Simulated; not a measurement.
System: cubic perovskite BaSnO₃. Method: PBE0 (plane waves, PAW).

Settings: plane-wave cutoff 520 eV, 6×6×6 k mesh, scalar-relativistic PAW data made under PBE.

Computed at the level's own relaxed cell.

Hill averages of the elastic tensor: K = 161.0 GPa, G = 102.6 GPa. Volume 13.993 Å³/atom, mean atomic mass 60.807 u.

Question: Work out the density, the sound velocities of a polycrystal and the elastic Debye temperature at this level.

Answer: ρ = 1.66054 × 60.807/13.993 = 7.216 g/cm³. v_l = √[(K + 4G/3)/ρ] = 6.424 km/s and v_t = √(G/ρ) = 3.771 km/s. The mean follows from 3/v_m³ = 1/v_l³ + 2/v_t³: v_m = 4.180 km/s. Θ_D = (ħ/k_B) v_m (6π²/V)^(1/3) = 76.38 K Å s/km × 4.180 × 1.6175 Å⁻¹ = 516 K, counting all atoms of the cell.

Note: the relaxation could not lower the start's symmetry, so the cell can be a saddle point above a distorted one.

The program is a quantum-chemistry and plane-wave code.
